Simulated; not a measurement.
Cohesive energy of antifluorite Na2Se at several levels of theory

No measured value is used here.

| level (code) | value (eV/atom) | cell (Å³/atom) |
|---|---|---|
| LDA | 3.08 | 24.44 |
| PBE | 2.67 | 26.77 |
| PBEsol | 2.82 | 25.88 |
| PBE-D3(BJ) | 2.91 | 25.15 |
| r²SCAN | 2.82 | 26.00 |
| r²SCAN+rVV10 | 2.91 | 25.64 |

Free atoms are spin-polarised, in the lowest state found; at levels without +SOC their spin–orbit coupling is left out.  Each level is taken at its own relaxed cell. Cutoffs differ between the levels. The program's density-functional and Hartree–Fock values are scalar-relativistic unless marked +SOC, with PAW data made under PBE.

The program is a first-principles code.
